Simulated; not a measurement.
# C₄H₁₀O₂: geometry at several levels, part 2 of 2

The task, for C₄H₁₀O₂: geometry at several levels.

Gaussian bases. The steps go on from the part before.

### 5 Relaxation, LDA/def2-SVP

input.yaml reads:

```yaml
crystal:
  periodic: [false, false, false]
  atoms:
    - { symbol: C, position_ang: [1.41580148, -1.32233042, -0.5441702] }
    - { symbol: C, position_ang: [0.741979, -0.16534134, 0.18047957] }
    - { symbol: O, position_ang: [1.46251825, 1.01891562, -0.09800331] }
    - { symbol: C, position_ang: [-0.73492016, 0.0513886, -0.21291286] }
    - { symbol: C, position_ang: [-1.67426949, -1.08144298, 0.17932516] }
    - { symbol: O, position_ang: [-1.16300035, 1.30867075, 0.33732633] }
    - { symbol: H, position_ang: [0.97345154, -2.29904232, -0.26726539] }
    - { symbol: H, position_ang: [1.33902451, -1.18937357, -1.64291437] }
    - { symbol: H, position_ang: [2.49131712, -1.34491681, -0.28121272] }
    - { symbol: H, position_ang: [0.74897084, -0.38384251, 1.28680349] }
    - { symbol: H, position_ang: [0.81679724, 1.73498809, 0.09229706] }
    - { symbol: H, position_ang: [-0.76454733, 0.20933767, -1.31370726] }
    - { symbol: H, position_ang: [-2.71895834, -0.81713199, -0.07580351] }
    - { symbol: H, position_ang: [-1.42084991, -2.02508519, -0.34247568] }
    - { symbol: H, position_ang: [-1.62290604, -1.27953153, 1.27238726] }
    - { symbol: H, position_ang: [-1.27705837, 1.16770791, 1.29831642] }
basis:
  gaussian: { orbitals: def2-SVP }
hamiltonian:
  xc: lda
relax:
  f_tol: 0.004
  max_steps: 150
```

Run with:

```console
dft run input.yaml --threads 4 --pin off --max-ram 10240MiB --backend cpu --events-out ev --progress --plain --runs-dir out
```

Standard output:

```text
Warning: RAYON_NUM_THREADS=4 ignored (pool sized by the plan → 4); use --threads N
The last accepted step is kept in <dir> (removed where the run ends without a failure and the disk answers)
Engine: dft, x86_64-unknown-linux-gnu
Functional definition: SPW92
  exchange = slater_x
  correlation = pw_c
1498 factors; their error is unknown
mean field evaluation 1: about -8313.9273 eV, gradient 8.2e1 eV
mean field evaluation 2: about -8292.9418 eV, gradient 1.3e2 eV
mean field evaluation 4: about -8329.0180 eV, gradient 8.4e0 eV
mean field evaluation 8: about -8329.1743 eV, gradient 1.4e-1 eV
mean field evaluation 16: about -8329.1058 eV, gradient 5.7e-4 eV
mean field -8329.10575070 eV, -306.0889906674 hartree, gradient 5.9e-5 eV, S^2 0.000000; 0 other end points of the search recorded, 0 dependent functions left out
the calculation of the forces begins
reference -8329.10578278 eV, -306.0889918466 hartree; 25, 25 occupied and 109, 109 virtual orbitals, 1498 factors
relax step   1: F+E_penalty+E_count = -8329.10575070 eV  Δ(F+E_penalty+E_count) = +0.000e0 eV  max|allowed force component| = 7.056e-1 eV/Å  Δτ_max = 0.0000 Å  (29 SCF iters, accepted)
these checks for a lower state are left out or cut short: starts, cluster_reference, orbital_swaps, neighbouring_geometries, increment
1498 factors; their error is unknown
mean field -8329.14620576 eV, -306.0904773635 hartree, gradient 2.4e-5 eV, S^2 0.000000; 0 other end points of the search recorded, 0 dependent functions left out
the calculation of the forces begins
reference -8329.14623758 eV, -306.0904785329 hartree; 25, 25 occupied and 109, 109 virtual orbitals, 1498 factors
relax step   2: F+E_penalty+E_count = -8329.14620576 eV  Δ(F+E_penalty+E_count) = -4.046e-2 eV  max|allowed force component| = 3.962e-1 eV/Å  Δτ_max = 0.0420 Å  (30 SCF iters, accepted)
these checks for a lower state are left out or cut short: starts, cluster_reference, orbital_swaps, neighbouring_geometries, increment
1498 factors; their error is unknown
mean field evaluation 32: about -8329.1544 eV, gradient 2.3e-5 eV
mean field -8329.15436281 eV, -306.0907771298 hartree, gradient 2.3e-5 eV, S^2 0.000000; 0 other end points of the search recorded, 0 dependent functions left out
the calculation of the forces begins
reference -8329.15439460 eV, -306.0907782981 hartree; 25, 25 occupied and 109, 109 virtual orbitals, 1498 factors
relax step   3: F+E_penalty+E_count = -8329.15436281 eV  Δ(F+E_penalty+E_count) = -8.157e-3 eV  max|allowed force component| = 5.469e-2 eV/Å  Δτ_max = 0.0283 Å  (30 SCF iters, accepted)
these checks for a lower state are left out or cut short: starts, cluster_reference, orbital_swaps, neighbouring_geometries, increment
1498 factors; their error is unknown
mean field -8329.15498081 eV, -306.0907998408 hartree, gradient 2.3e-5 eV, S^2 0.000000; 0 other end points of the search recorded, 0 dependent functions left out
the calculation of the forces begins
reference -8329.15501258 eV, -306.0908010083 hartree; 25, 25 occupied and 109, 109 virtual orbitals, 1498 factors
relax step   4: F+E_penalty+E_count = -8329.15498081 eV  Δ(F+E_penalty+E_count) = -6.180e-4 eV  max|allowed force component| = 2.515e-2 eV/Å  Δτ_max = 0.0094 Å  (30 SCF iters, accepted)
these checks for a lower state are left out or cut short: starts, cluster_reference, orbital_swaps, neighbouring_geometries, increment
1498 factors; their error is unknown
mean field -8329.15523760 eV, -306.0908092778 hartree, gradient 2.3e-5 eV, S^2 0.000000; 0 other end points of the search recorded, 0 dependent functions left out
the calculation of the forces begins
reference -8329.15526935 eV, -306.0908104445 hartree; 25, 25 occupied and 109, 109 virtual orbitals, 1498 factors
relax step   5: F+E_penalty+E_count = -8329.15523760 eV  Δ(F+E_penalty+E_count) = -2.568e-4 eV  max|allowed force component| = 2.651e-2 eV/Å  Δτ_max = 0.0223 Å  (29 SCF iters, accepted)
these checks for a lower state are left out or cut short: starts, cluster_reference, orbital_swaps, neighbouring_geometries, increment
1498 factors; their error is unknown
mean field -8329.15548565 eV, -306.0908183932 hartree, gradient 2.3e-5 eV, S^2 0.000000; 0 other end points of the search recorded, 0 dependent functions left out
the calculation of the forces begins
reference -8329.15551740 eV, -306.0908195602 hartree; 25, 25 occupied and 109, 109 virtual orbitals, 1498 factors
relax step   6: F+E_penalty+E_count = -8329.15548565 eV  Δ(F+E_penalty+E_count) = -2.480e-4 eV  max|allowed force component| = 2.977e-2 eV/Å  Δτ_max = 0.0133 Å  (30 SCF iters, accepted)
these checks for a lower state are left out or cut short: starts, cluster_reference, orbital_swaps, neighbouring_geometries, increment
1498 factors; their error is unknown
mean field -8329.15552664 eV, -306.0908198995 hartree, gradient 1.6e-5 eV, S^2 0.000000; 0 other end points of the search recorded, 0 dependent functions left out
the calculation of the forces begins
reference -8329.15555839 eV, -306.0908210664 hartree; 25, 25 occupied and 109, 109 virtual orbitals, 1498 factors
relax step   7: F+E_penalty+E_count = -8329.15552664 eV  Δ(F+E_penalty+E_count) = -4.099e-5 eV  max|allowed force component| = 9.710e-3 eV/Å  Δτ_max = 0.0030 Å  (24 SCF iters, accepted)
these checks for a lower state are left out or cut short: starts, cluster_reference, orbital_swaps, neighbouring_geometries, increment
1498 factors; their error is unknown
mean field evaluation 64: about -8329.1555 eV, gradient 6.5e-4 eV
mean field -8329.15552596 eV, -306.0908198745 hartree, gradient 1.8e-5 eV, S^2 0.000000; 0 other end points of the search recorded, 0 dependent functions left out
the calculation of the forces begins
reference -8329.15555770 eV, -306.0908210411 hartree; 25, 25 occupied and 109, 109 virtual orbitals, 1498 factors
relax step   8: F+E_penalty+E_count = -8329.15552596 eV  Δ(F+E_penalty+E_count) = +6.811e-7 eV  max|allowed force component| = 7.918e-3 eV/Å  Δτ_max = 0.0031 Å  (23 SCF iters, rejected (line search))
these checks for a lower state are left out or cut short: starts, cluster_reference, orbital_swaps, neighbouring_geometries, increment
1498 factors; their error is unknown
mean field -8329.15553696 eV, -306.0908202790 hartree, gradient 1.9e-5 eV, S^2 0.000000; 0 other end points of the search recorded, 0 dependent functions left out
the calculation of the forces begins
reference -8329.15556872 eV, -306.0908214459 hartree; 25, 25 occupied and 109, 109 virtual orbitals, 1498 factors
relax step   9: F+E_penalty+E_count = -8329.15553696 eV  Δ(F+E_penalty+E_count) = -1.033e-5 eV  max|allowed force component| = 1.543e-3 eV/Å  Δτ_max = 0.0015 Å  (21 SCF iters, accepted)
1498 factors; their error is unknown
mean field -8329.15553696 eV, -306.0908202790 hartree, gradient 1.9e-5 eV, S^2 0.000000; 1 other end points of the search recorded, 0 dependent functions left out
the calculation of the forces begins
reference -8329.15556872 eV, -306.0908214459 hartree; 25, 25 occupied and 109, 109 virtual orbitals, 1498 factors
Total energy: -8329.15556872 eV, -306.0908214459 hartree
Atom 0 at     1.401733    -1.306509    -0.556590 Å, force    -0.000202    -0.000702    -0.000121 eV/Å
Atom 1 at     0.737479    -0.178470     0.182706 Å, force    -0.000074    -0.001172     0.000699 eV/Å
Atom 2 at     1.428864     1.003836    -0.054735 Å, force    -0.000653    -0.000184    -0.000469 eV/Å
Atom 3 at    -0.716762     0.041860    -0.217803 Å, force     0.000576    -0.000902     0.000128 eV/Å
Atom 4 at    -1.649862    -1.060254     0.197400 Å, force     0.000942    -0.000109    -0.000179 eV/Å
Atom 5 at    -1.118006     1.296554     0.300903 Å, force    -0.000584     0.001543     0.000788 eV/Å
Atom 6 at     0.933125    -2.286715    -0.327734 Å, force     0.000092     0.000017    -0.000429 eV/Å
Atom 7 at     1.347213    -1.122080    -1.652134 Å, force     0.000322     0.000714     0.000010 eV/Å
Atom 8 at     2.474245    -1.360133    -0.277071 Å, force     0.000148    -0.000183     0.000155 eV/Å
Atom 9 at     0.721028    -0.431307     1.288080 Å, force    -0.000085     0.000559    -0.000632 eV/Å
Atom 10 at     0.743624     1.697388     0.110067 Å, force     0.000543     0.000377     0.000257 eV/Å
Atom 11 at    -0.732386     0.171649    -1.327174 Å, force    -0.000206     0.000013     0.000213 eV/Å
Atom 12 at    -2.696738    -0.816970    -0.078706 Å, force    -0.000154     0.000050    -0.000184 eV/Å
Atom 13 at    -1.379511    -2.025722    -0.280090 Å, force    -0.000265    -0.000113     0.000201 eV/Å
Atom 14 at    -1.604170    -1.211858     1.301349 Å, force     0.000114     0.000393     0.000384 eV/Å
Atom 15 at    -1.276526     1.171702     1.260003 Å, force    -0.000514    -0.000300    -0.000822 eV/Å
Dipole moment:    -0.370547    -0.271833     0.242725 e Å
```

Run time: 9.1 s. Hardware: 4 threads of Intel Xeon Platinum 8488C (Sapphire Rapids), shared host; peak memory 0.19 GiB.

Relaxation path:

| step | E - E(step 1) (eV) | largest force component (eV/Å) |
| --- | --- | --- |
| 1 | 0.0000 | 0.7056 |
| 2 | -0.0405 | 0.3962 |
| 3 | -0.0486 | 0.0547 |
| 4 | -0.0492 | 0.0251 |
| 5 | -0.0495 | 0.0265 |
| 6 | -0.0497 | 0.0298 |
| 7 | -0.0498 | 0.0097 |
| 8 | -0.0498 | 0.0079 |
| 9 | -0.0498 | 0.0015 |

Step 1 is the start. Step 8 was tried and not accepted.

Before: Bond lengths (14 of 15 bonds, heavy atoms first): C1–C2 1.522 Å, C2–O3 1.414 Å, C2–C4 1.544 Å, C4–C5 1.523 Å, C4–O6 1.438 Å, C1–H7 1.107 Å, C1–H8 1.109 Å, C1–H9 1.107 Å, C2–H10 1.128 Å, O3–H11 0.983 Å, C4–H12 1.112 Å, C5–H13 1.107 Å, C5–H14 1.108 Å, C5–H15 1.112 Å. Angles (14 of 26 angles, heavy atoms first): C1–C2–O3 108.5°, C1–C2–C4 114.1°, O3–C2–C4 108.6°, C2–C4–C5 114.8°, C2–C4–O6 108.1°, C5–C4–O6 111.6°, C1–C2–H10 108.5°, O3–C2–H10 110.6°, C4–C2–H10 106.4°, C2–C1–H7 112.0°, C2–C1–H8 110.5°, C2–C1–H9 109.4°, C2–O3–H11 103.7°, C2–C4–H12 107.3°.

After: Bond lengths (14 of 15 bonds, heavy atoms first): C1–C2 1.503 Å, C2–O3 1.390 Å, C2–C4 1.524 Å, C4–C5 1.503 Å, C4–O6 1.416 Å, C1–H7 1.110 Å, C1–H8 1.112 Å, C1–H9 1.110 Å, C2–H10 1.134 Å, O3–H11 0.989 Å, C4–H12 1.117 Å, C5–H13 1.110 Å, C5–H14 1.111 Å, C5–H15 1.115 Å. Angles (14 of 26 angles, heavy atoms first): C1–C2–O3 109.5°, C1–C2–C4 113.6°, O3–C2–C4 107.9°, C2–C4–C5 114.4°, C2–C4–O6 107.6°, C5–C4–O6 111.9°, C1–C2–H10 108.6°, O3–C2–H10 111.3°, C4–C2–H10 105.9°, C2–C1–H7 112.0°, C2–C1–H8 109.8°, C2–C1–H9 109.8°, C2–O3–H11 102.9°, C2–C4–H12 106.9°.

### 6 Relaxation, PBE-D4/def2-SVP

Edit input.yaml of step 5 so:

```diff
@@ -22,3 +22,4 @@
 hamiltonian:
-  xc: lda
+  xc: pbe
+  dispersion: d4
 relax:
```

Run with:

```console
dft run input.yaml --threads 4 --pin off --max-ram 10240MiB --backend cpu --events-out ev --progress --plain --runs-dir out
```

Standard output, cut to the lines that bear on the results:

```text
Warning: RAYON_NUM_THREADS=4 ignored (pool sized by the plan → 4); use --threads N
[...]
Functional definition: PBE
[...]
1498 factors; their error is unknown
[...]
mean field -8388.67610658 eV, -308.2781608679 hartree, gradient 5.4e-5 eV, S^2 0.000000; 0 other end points of the search recorded, 0 dependent functions left out
[...]
reference -8388.67614084 eV, -308.2781621269 hartree; 25, 25 occupied and 109, 109 virtual orbitals, 1498 factors
relax step   1: F+E_penalty+E_count = -8388.98007301 eV  Δ(F+E_penalty+E_count) = +0.000e0 eV  max|allowed force component| = 1.647e-2 eV/Å  Δτ_max = 0.0000 Å  (28 SCF iters, accepted)
[...]
relax step   3: F+E_penalty+E_count = -8388.98020464 eV  Δ(F+E_penalty+E_count) = -2.523e-5 eV  max|allowed force component| = 4.331e-3 eV/Å  Δτ_max = 0.0033 Å  (23 SCF iters, accepted)
[...]
Atom 6 at     0.972873    -2.298635    -0.274105 Å, force     0.001025     0.000459    -0.000890 eV/Å
Atom 7 at     1.341694    -1.182122    -1.644268 Å, force     0.000253    -0.000453     0.000292 eV/Å
Atom 8 at     2.493179    -1.346589    -0.283104 Å, force    -0.000756     0.000118     0.000817 eV/Å
Atom 9 at     0.746760    -0.390178     1.287184 Å, force     0.000871    -0.000050    -0.000453 eV/Å
Atom 10 at     0.815100     1.732526     0.099820 Å, force    -0.002170     0.001893     0.000229 eV/Å
Atom 11 at    -0.762798     0.202252    -1.316434 Å, force    -0.000765    -0.000069     0.000302 eV/Å
Atom 12 at    -2.720471    -0.815663    -0.067834 Å, force     0.000990     0.000044    -0.000796 eV/Å
Atom 13 at    -1.423116    -2.024493    -0.339361 Å, force    -0.000735     0.000681     0.001029 eV/Å
Atom 14 at    -1.618174    -1.276603     1.275788 Å, force    -0.000060    -0.000130    -0.000407 eV/Å
Atom 15 at    -1.282425     1.172956     1.289654 Å, force    -0.000467     0.000342    -0.000126 eV/Å
Dipole moment:    -0.324896    -0.272860     0.245259 e Å
```

Run time: 6.5 s. Hardware: 4 threads of Intel Xeon Platinum 8488C (Sapphire Rapids), shared host; peak memory 0.2 GiB.

Relaxation path:

| step | energy from step 1 (eV) | largest force component (eV/Å) |
| --- | --- | --- |
| 1 | 0.0000 | 0.0165 |
| 2 | -0.0001 | 0.0063 |
| 3 | -0.0001 | 0.0043 |
| 4 | -0.0001 | 0.0029 |

Step 1 is the start.

Before: Bond lengths (14 of 15 bonds, heavy atoms first): C1–C2 1.522 Å, C2–O3 1.414 Å, C2–C4 1.544 Å, C4–C5 1.523 Å, C4–O6 1.438 Å, C1–H7 1.107 Å, C1–H8 1.109 Å, C1–H9 1.107 Å, C2–H10 1.128 Å, O3–H11 0.983 Å, C4–H12 1.112 Å, C5–H13 1.107 Å, C5–H14 1.108 Å, C5–H15 1.112 Å. Angles (14 of 26 angles, heavy atoms first): C1–C2–O3 108.5°, C1–C2–C4 114.1°, O3–C2–C4 108.6°, C2–C4–C5 114.8°, C2–C4–O6 108.1°, C5–C4–O6 111.6°, C1–C2–H10 108.5°, O3–C2–H10 110.6°, C4–C2–H10 106.4°, C2–C1–H7 112.0°, C2–C1–H8 110.5°, C2–C1–H9 109.4°, C2–O3–H11 103.7°, C2–C4–H12 107.3°.

After: Bond lengths (14 of 15 bonds, heavy atoms first): C1–C2 1.522 Å, C2–O3 1.414 Å, C2–C4 1.544 Å, C4–C5 1.523 Å, C4–O6 1.437 Å, C1–H7 1.108 Å, C1–H8 1.109 Å, C1–H9 1.108 Å, C2–H10 1.128 Å, O3–H11 0.982 Å, C4–H12 1.113 Å, C5–H13 1.108 Å, C5–H14 1.108 Å, C5–H15 1.112 Å. Angles (14 of 26 angles, heavy atoms first): C1–C2–O3 108.5°, C1–C2–C4 114.1°, O3–C2–C4 108.6°, C2–C4–C5 114.8°, C2–C4–O6 108.1°, C5–C4–O6 111.6°, C1–C2–H10 108.5°, O3–C2–H10 110.7°, C4–C2–H10 106.5°, C2–C1–H7 111.9°, C2–C1–H8 110.3°, C2–C1–H9 109.5°, C2–O3–H11 103.7°, C2–C4–H12 107.3°.

### 7 Geometries side by side

| level | C1–C2 (Å) | C2–O3 (Å) | C2–C4 (Å) | rotational constants (MHz) | dipole (D) | CPU time |
| --- | --- | --- | --- | --- | --- | --- |
| HF/STO-3G | 1.5443 | 1.4348 | 1.5682 | 4457.3, 2988.3, 1945 | 2.31 | 18 s |
| HF/6-31G* | 1.5198 | 1.4013 | 1.5303 | 4641.3, 3055.2, 1995.1 | 2.66 | 39 s |
| LDA/def2-SVP | 1.5034 | 1.3901 | 1.5244 | 4634.7, 3146, 2042.3 | 2.50 | 30 s |
| PBE-D4/def2-SVP | 1.5224 | 1.4138 | 1.5439 | 4538.6, 3036.8, 1975.8 | 2.35 | 22 s |

Constants are for the commonest isotopes at the equilibrium geometry; times are CPU times of the relaxations.

### 8 Results

The summary covers parts 1 to 2.

| quantity | value |
| --- | --- |
| C1–C2 at PBE-D4/def2-SVP | 1.522 Å |
| C2–O3 at PBE-D4/def2-SVP | 1.414 Å |
| C2–C4 at PBE-D4/def2-SVP | 1.544 Å |

**Reading.** The C–C distance spreads over 0.041 Å, from LDA/def2-SVP (shortest) to HF/STO-3G.
